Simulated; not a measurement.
CH2FNO (`N=C(O)F`) at its PBE0-D4/def2-TZVP geometry, where that method's forces vanish. The species carries charge 0 and has multiplicity 1.

```xyz
6

N    -0.4484    0.2796   -0.9271
C     0.0999   -0.2066    0.0840
O     0.3269    0.4351    1.2186
F     0.5519   -1.4466    0.2047
H    -0.5190   -0.3931   -1.6817
H    -0.0114    1.3315    1.1015
```

**Question.** What forces (eV/Å) does PBE-D4/def2-TZVPP give on these atoms? (An estimate is asked.)

**Answer.** The program gave:
```
N1  -0.424  0.617 -0.577
C2  -0.023  0.094  0.021
O3   0.298 -0.015  0.761
F4   0.348 -0.915  0.128
H5  -0.043 -0.197 -0.279
H6  -0.156  0.415 -0.054
```

Wall-clock time of a run on this molecule: PBE0-D4/def2-TZVP vibrational analysis, 36 s. It ran on 2 threads of Arm Neoverse V2. Shared host; development build.
